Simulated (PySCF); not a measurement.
## Sound and unsound settings

Molecule: 1-fluoropropane (SMILES CCCF); geometry GFN2-xTB.

Bonds (- single, = double, # triple, : aromatic): C1-C2 1.523 Å, C2-C3 1.522 Å, C3-F4 1.375 Å. C1 carries H5, H6, H7; C2 carries H8, H9; C3 carries H10, H11.

All runs: PySCF 2.14.0 with density-fitted response routines, non-relativistic, gas phase unless a solvent (IEF-PCM) is named; grid level 2, GIAOs and SCF threshold 1e-9 unless changed. The yardstick, PBE0/pcSseg-1, gives these isotropic shieldings σ (ppm, equivalent atoms averaged): C3 98.1, C2 158.8, C1 177.3, F4 412.6, H10/H11 27.09, H8/H9 29.88, H5/H6/H7 30.86.

Question: What do these inputs give? (1) solvent tetrahydrofuran; LC-wPBE/cc-pVDZ; aux def2-universal-jkfit; guess vsap; (2) PBE0/Sadlej pVTZ

Answer: 
```
run    outcome  functions  wall time     C3     C2     C1     F4  H10/H11  H8/H9  H5/H6/H7
  1  converged         91      3.8 s  119.3  176.4  193.8  434.3    27.17  30.02     30.99
  2  converged        159      6.8 s  107.3  169.5  190.4  415.9    27.52  30.21     31.23
```

Times are on 1 thread of an AMD EPYC 9R45 96-Core, shared host.

Question: Comment on the technical settings.

Answer: 
- Run 1: The functional and orbital basis and medium differ from the yardstick's, which in itself moves the values. The starting guess changes the path of the SCF (9 cycles), not the solution, provided the same state is reached. The other auxiliary basis adds little: it changes only the density-fitting error.
